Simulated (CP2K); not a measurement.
**revPBE-D3(BJ)/TZV2P-MOLOPT-PBE-GTH (core potential) run of C2F2 (SMILES FC#CF)**

Aim: the vertical singlet–triplet gap of C2F2 at revPBE-D3(BJ)/TZV2P-MOLOPT-PBE-GTH (core potential), from 2 runs. 

Program for the calculation: CP2K 2026.2.

2 further runs of the same task are left out: 1 that didn't finish, 1 set aside as unsound or not needed.

**1. Starting point**

C2F2 has 4 atoms, charge 0, and is taken as a singlet. As SMILES, `FC#CF`. Geometry: relaxed at PBE0-D4/def2-TZVP.

Bond lengths: F1–C2 1.277 Å, C2–C3 1.184 Å, C3–F4 1.277 Å. Angles: F1–C2–C3 180.0°, C2–C3–F4 180.0°.

**2. The energy at revPBE-D3(BJ)/TZV2P-MOLOPT-PBE-GTH (core potential)**

File calc.inp:

```
&GLOBAL
 PROJECT calc
 RUN_TYPE ENERGY
 PRINT_LEVEL MEDIUM
&END GLOBAL

&FORCE_EVAL
 METHOD QS
 &DFT
  BASIS_SET_FILE_NAME BASIS_MOLOPT_UZH
  POTENTIAL_FILE_NAME POTENTIAL_UZH
  CHARGE 0
  MULTIPLICITY 1
  &QS
   METHOD GPW
   EPS_DEFAULT 1.0E-10
  &END QS
  ! real-space grids
  &MGRID
   CUTOFF 400
   REL_CUTOFF 50
   NGRIDS 4
  &END MGRID
  ! no periodic images
  &POISSON
   PERIODIC NONE
   POISSON_SOLVER MULTIPOLE
  &END POISSON
  &SCF
   SCF_GUESS ATOMIC
   EPS_SCF 1.0E-06
   MAX_SCF 150
   ADDED_MOS 3
   &DIAGONALIZATION
    ALGORITHM STANDARD
   &END DIAGONALIZATION
   &MIXING
    METHOD DIRECT_P_MIXING
    ALPHA 0.4
   &END MIXING
  &END SCF
  ! exchange and correlation
  &XC
   &XC_FUNCTIONAL
    &PBE
     PARAMETRIZATION REVPBE
    &END PBE
   &END XC_FUNCTIONAL
   &VDW_POTENTIAL
    POTENTIAL_TYPE PAIR_POTENTIAL
    &PAIR_POTENTIAL
     TYPE DFTD3(BJ)
     PARAMETER_FILE_NAME dftd3.dat
     REFERENCE_FUNCTIONAL revPBE
     R_CUTOFF 15
    &END PAIR_POTENTIAL
   &END VDW_POTENTIAL
  &END XC
  ! extra output
  &PRINT
   &MOMENTS
    PERIODIC F
    REFERENCE COM
    MAX_MOMENT 1
   &END MOMENTS
   &MO ON
    ENERGIES T
    OCCUPATION_NUMBERS T
    NDIGITS 6
    &EACH
     QS_SCF 0
    &END EACH
    ADD_LAST NUMERIC
   &END MO
   &HIRSHFELD OFF
   &END HIRSHFELD
  &END PRINT
 &END DFT
 ! atoms, cell and kinds
 &SUBSYS
  ! vacuum box
  &CELL
   ABC [angstrom] 7.3 7.3 10.7
   PERIODIC NONE
  &END CELL
  &COORD
   F      3.499750     3.793100     7.207900
   C      3.602450     3.695300     5.938300
   C      3.697550     3.604700     4.761700
   F      3.800250     3.506900     3.492100
  &END COORD
  &KIND F
   BASIS_SET TZV2P-MOLOPT-PBE-GTH-q7
   POTENTIAL GTH-PBE-q7
  &END KIND
  &KIND C
   BASIS_SET TZV2P-MOLOPT-PBE-GTH-q4
   POTENTIAL GTH-PBE-q4
  &END KIND
 &END SUBSYS
&END FORCE_EVAL
```

Launch:

```bash
$ OMP_NUM_THREADS=1 cp2k.psmp calc.inp > calc.out
```

The program printed:

```text
CP2K| version string:                                       CP2K version 2026.2
[...]
 GLOBAL| Method name                                                        CP2K
[...]
 GLOBAL| Run type                                                         ENERGY
[...]
 DFT| Spin restricted Kohn-Sham (RKS) calculation                            RKS
 DFT| Multiplicity                                                             1
[...]
 DFT| Charge                                                                   0
[...]
 FUNCTIONAL| PBE:
[...]
 QS| Method:                                                                 GPW
[...]
 QS| Density cutoff [a.u.]:                                                200.0
[...]
 QS| Relative density cutoff [a.u.]:                                        25.0
[...]
                             - Atoms:                                          4
[...]
                             - Spherical basis functions:                    116
[...]
 Number of electrons:                                                         22
[...]
     1 P_Mix/Diag. 0.40E+00    0.7     0.79968133       -59.7563028929 -5.98E+01
[...]
    12 DIIS/Diag.  0.11E-05    0.7     0.00000048       -59.7705108155 -2.48E-11
  *** SCF run converged in    12 steps ***
[...]
  Overlap energy of the core charge distribution:               0.00002129360396
  Self energy of the core charge distribution:               -155.36999200009774
  Core Hamiltonian energy:                                     44.64369319716972
  Hartree energy:                                              63.75277915531522
  Exchange-correlation energy:                                -12.79297107552997
  Dispersion energy:                                           -0.00404138591476
  Total energy:                                               -59.77051081545357
[...]
                     Mulliken Population Analysis
 #  Atom  Element  Kind  Atomic population                           Net charge
       1     F        1          7.228305                             -0.228305
       2     C        2          3.771695                              0.228305
       3     C        2          3.771695                              0.228305
       4     F        1          7.228305                             -0.228305
 # Total charge                             22.000000                 -0.000000
[...]
  Dipole moment [Debye]
    X= -0.1622031E-11 Y=  0.1539631E-11 Z=  0.2044640E-10  Total=      0.0000000
 ENERGY| Total FORCE_EVAL ( QS ) energy [hartree]            -59.770510815453569
[...]
```

Run time: 9.9 s. Hardware: 1 thread of Arm Neoverse V1, shared host; peak memory 0.53 GiB.

**3. The triplet**

File molecule.xyz:

```xyz
4

F     -0.136400     0.128000     1.852800
C     -0.033700     0.030200     0.583200
C      0.061400    -0.060400    -0.593400
F      0.164100    -0.158200    -1.863000
```

File job.inp:

```
&GLOBAL
    PROJECT job
    RUN_TYPE ENERGY
    PRINT_LEVEL MEDIUM
&END GLOBAL

&FORCE_EVAL
    METHOD QS
    &DFT
        BASIS_SET_FILE_NAME BASIS_MOLOPT_UZH
        POTENTIAL_FILE_NAME POTENTIAL_UZH
        CHARGE 0
        MULTIPLICITY 3
        UKS T
        &QS
            METHOD GPW
            EPS_DEFAULT 1.0E-10
        &END QS
        # real-space grids
        &MGRID
            CUTOFF 400
            REL_CUTOFF 50
            NGRIDS 4
        &END MGRID
        # isolated system
        &POISSON
            PERIODIC NONE
            POISSON_SOLVER MULTIPOLE
        &END POISSON
        # self-consistent field
        &SCF
            SCF_GUESS ATOMIC
            EPS_SCF 1.0E-06
            MAX_SCF 40
            &OT ON
                MINIMIZER CG
                PRECONDITIONER FULL_SINGLE_INVERSE
                LINESEARCH 3PNT
            &END OT
            &OUTER_SCF
                EPS_SCF 1.0E-06
                MAX_SCF 10
            &END OUTER_SCF
        &END SCF
        &XC
            &XC_FUNCTIONAL
                &PBE
                    PARAMETRIZATION REVPBE
                &END PBE
            &END XC_FUNCTIONAL
            &VDW_POTENTIAL
                POTENTIAL_TYPE PAIR_POTENTIAL
                &PAIR_POTENTIAL
                    TYPE DFTD3(BJ)
                    PARAMETER_FILE_NAME dftd3.dat
                    REFERENCE_FUNCTIONAL revPBE
                    R_CUTOFF 15
                &END PAIR_POTENTIAL
            &END VDW_POTENTIAL
        &END XC
        # extra output
        &PRINT
            &MOMENTS
                PERIODIC F
                REFERENCE COM
                MAX_MOMENT 1
            &END MOMENTS
            &MO_CUBES
                NLUMO 5
                NHOMO -1
                WRITE_CUBE F
            &END MO_CUBES
            &HIRSHFELD OFF
            &END HIRSHFELD
        &END PRINT
    &END DFT
    &SUBSYS
        &CELL
            ABC [angstrom] 7.3 7.3 10.7
            PERIODIC NONE
        &END CELL
        &TOPOLOGY
            COORD_FILE_NAME molecule.xyz
            COORD_FILE_FORMAT XYZ
            &CENTER_COORDINATES
            &END CENTER_COORDINATES
        &END TOPOLOGY
        &KIND F
            BASIS_SET TZV2P-MOLOPT-PBE-GTH-q7
            POTENTIAL GTH-PBE-q7
        &END KIND
        &KIND C
            BASIS_SET TZV2P-MOLOPT-PBE-GTH-q4
            POTENTIAL GTH-PBE-q4
        &END KIND
    &END SUBSYS
&END FORCE_EVAL
```

Launch:

```bash
$ OMP_NUM_THREADS=1 cp2k.psmp job.inp > job.out
```

The program printed:

```text
CP2K| version string:                                       CP2K version 2026.2
[...]
 GLOBAL| Method name                                                        CP2K
[...]
 GLOBAL| Run type                                                         ENERGY
[...]
 DFT| Spin unrestricted (spin-polarized) Kohn-Sham calculation               UKS
 DFT| Multiplicity                                                             3
[...]
 DFT| Charge                                                                   0
[...]
 FUNCTIONAL| PBE:
[...]
 QS| Method:                                                                 GPW
[...]
 QS| Density cutoff [a.u.]:                                                200.0
[...]
 QS| Relative density cutoff [a.u.]:                                        25.0
[...]
                             - Atoms:                                          4
[...]
                             - Spherical basis functions:                    116
[...]
 Number of electrons:                                                         12
[...]
     1 OT CG       0.64E-01    1.2     0.07438818       -57.7597083542 -5.78E+01
[...]
     5 OT CG       0.71E-01    1.3     0.00000075       -59.5519736219 -1.30E-10
  *** SCF run converged in     5 steps ***
[...]
  Overlap energy of the core charge distribution:               0.00002129360396
  Self energy of the core charge distribution:               -155.36999200009774
  Core Hamiltonian energy:                                     44.83122640855876
  Hartree energy:                                              63.77113225925379
  Exchange-correlation energy:                                -12.78032019727408
  Dispersion energy:                                           -0.00404138591476
  Total energy:                                               -59.55197362187005
[...]
                     Mulliken Population Analysis
 #  Atom  Element  Kind  Atomic population (alpha,beta) Net charge  Spin moment
       1     F        1         3.520731     3.487723    -0.008454     0.033007
       2     C        2         2.479274     1.512272     0.008454     0.967003
       3     C        2         2.479265     1.512278     0.008457     0.966986
       4     F        1         3.520731     3.487727    -0.008458     0.033004
 # Total charge and spin       12.000000    10.000000     0.000000     2.000000
[...]
  Dipole moment [Debye]
    X= -0.6516842E-05 Y= -0.2489638E-04 Z= -0.1123170E-04  Total=      0.0000281
[...]
 HOMO - LUMO gap [eV] :    0.649059
 ENERGY| Total FORCE_EVAL ( QS ) energy [hartree]            -59.551973621870054
[...]
```

Wall time 3.8 min (1 thread of Arm Neoverse V1, shared host); peak memory 0.65 GiB.

**4. Results**

At revPBE-D3(BJ)/TZV2P-MOLOPT-PBE-GTH (core potential):

| quantity | value |
| --- | --- |
| singlet: total energy | -59.77051 Eh |
| singlet: dipole moment | 0.00 D |
| singlet: HOMO energy | -6.72 eV |
| singlet: LUMO energy | -0.19 eV |
| singlet: HOMO–LUMO gap | 6.53 eV |
| singlet: dispersion energy | -10.61 kJ/mol |
| triplet: total energy | -59.55197 Eh |
| triplet: dipole moment | 0.00 D |
| triplet: HOMO energy (highest over α and β) | -1.15 eV |
| triplet: dispersion energy | -10.61 kJ/mol |
| triplet: ⟨S²⟩ | 2.004 |
| vertical energy of the triplet above the singlet | 5.947 eV |

At this shape the triplet lies 5.95 eV (574 kJ/mol) above the singlet.
